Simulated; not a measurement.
**Worked energetics: Si(111):F**

Periodic model of Si(111):F, 3 bilayers (cell 11.5 x 6.6 Å; k mesh 1x2x1). The numbers are results of PBE-D3(BJ) (plane waves to 420 eV, PAW), not measurements. The slab states were run without spin polarisation. Saddle heights at 0 K without zero-point terms (NEB or saddle search) between ends relaxed from single starting guesses; cell and mesh not converged. The saddle order is not shown.

Elementary step: BH3 swaps its H for the surface F.

Total energies of the cell in eV (only differences have meaning):

```json
[
 {"state": "slab before BH3 arrives", "energy (eV)": "-27845.929"},
 {"state": "free BH3 in a box", "energy (eV)": "-202.566"},
 {"state": "start", "energy (eV)": "-28048.776"},
 {"state": "top of the barrier", "energy (eV)": "-28048.563"},
 {"state": "end", "energy (eV)": "-28049.198"}
]
```

Problem. Work out the barrier, the reaction energy, the back barrier, the adsorption energy, whether reaction or desorption wins, the rate at 373 K and the temperature at which it reaches one per second, for an assumed prefactor of 1e13 per second.

Solution. Barrier = -28048.563 - (-28048.776) = 0.21 eV. Reaction energy = -28049.198 - (-28048.776) = -0.42 eV. Back barrier = -28048.563 - (-28049.198) = 0.63 eV.
Adsorption energy = -28048.776 - (-27845.929) - (-202.566) = -0.28 eV. Against the free BH3 and the slab the top lies at adsorption energy + barrier = -0.07 eV, about level with the separated reactants.
With equal prefactors, reaction over desorption at 373 K = exp((0.28 - 0.21) / 0.0321) = about 10^0.9; desorption usually has the larger prefactor, which lowers this ratio.
With an assumed prefactor of 1e13 per second, the rate at 373 K (kT = 0.0321 eV) is 1e13 x exp(-0.21 / 0.0321) = about 10^10.2 per second, and it reaches one per second at T = 0.21 / (8.617e-5 x ln 1e13) = about 80 K. A hydrogen atom moves in this step, so zero-point energy and tunnelling, left out here, usually make it faster, above all at low temperature.

Here BH3 is the monomer.
